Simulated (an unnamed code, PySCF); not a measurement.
Wanted: the gas-phase enthalpy of formation of CCC(C)CC at 298 K. Reaction (SMILES): CCC(C)CC + 4 C (CH4) → 5 CC (C2H6); bond separation energy.

Each molecule is optimised on its own at B3LYP-D3(BJ)/def2-TZVP (unnamed code), one conformer each, not searched for the lowest. Correlated levels leave the core frozen unless marked. UHF or UKS for open shells. Spin-orbit coupling is left out. Non-relativistic. CBS(X,Y): correlation extrapolated as X^-3; Hartree-Fock from the larger set. The bracket is a focal-point correction in the basis named. Thermal terms are rigid-rotor harmonic-oscillator values from B3LYP-D3(BJ) frequencies (PySCF) at 298.15 K and 1 atm. 1 Eh = 627.5095 kcal/mol. PBE is always shown; the other two functionals were drawn at random. The atomisation route leaves out scalar relativity and anharmonic zero-point terms, the atoms' spin-orbit terms, and in the frozen-core level the core correlation. Atomic data: G2/97 table in ASE.

Tabulated enthalpies of formation of the partners: C (CH4) -17.8 kcal/mol, ATcT 1.112; CC (C2H6) -20.0 kcal/mol, ATcT 1.112. G2/97 and CRC values are older and not checked against later work.

| level | computed ΔH of the reaction (kcal/mol) | ΔHf by atomisation and measured atoms (kcal/mol) |
|---|---|---|
| PBE/def2-TZVPD (unnamed code) | 6.5 | -56.0 |
| r2SCAN-D4/def2-TZVPD (unnamed code + dftd4) | 10.5 | -39.0 |
| wB97M-V/def2-TZVPD (unnamed code) | 10.4 | -40.0 |
| RI-MP2/CBS(cc-pVTZ,cc-pVQZ)+[CCSD(T)-MP2]/cc-pVTZ (unnamed code) | 11.3 | -39.5 |

Task: Derive ΔHf from the reaction at each level, and compare how far the levels part by the two routes.

Result: 
The partners sum to -28.8 kcal/mol (products minus other reactants), so ΔHf = (-28.8 - ΔH):
- PBE/def2-TZVPD: -35.3; errors +5.8 by the reaction, -14.9 by atomisation
- r2SCAN-D4/def2-TZVPD: -39.3; errors +1.8 by the reaction, +2.1 by atomisation
- wB97M-V/def2-TZVPD: -39.2; errors +1.9 by the reaction, +1.1 by atomisation
- RI-MP2/CBS(cc-pVTZ,cc-pVQZ)+[CCSD(T)-MP2]/cc-pVTZ: -40.1; errors +1.0 by the reaction, +1.6 by atomisation
All levels span 4.8 kcal/mol by the reaction and 17.0 by atomisation; without PBE they span 0.9 and 1.0. The errors are against the measured -41.1 kcal/mol (CRC Handbook).
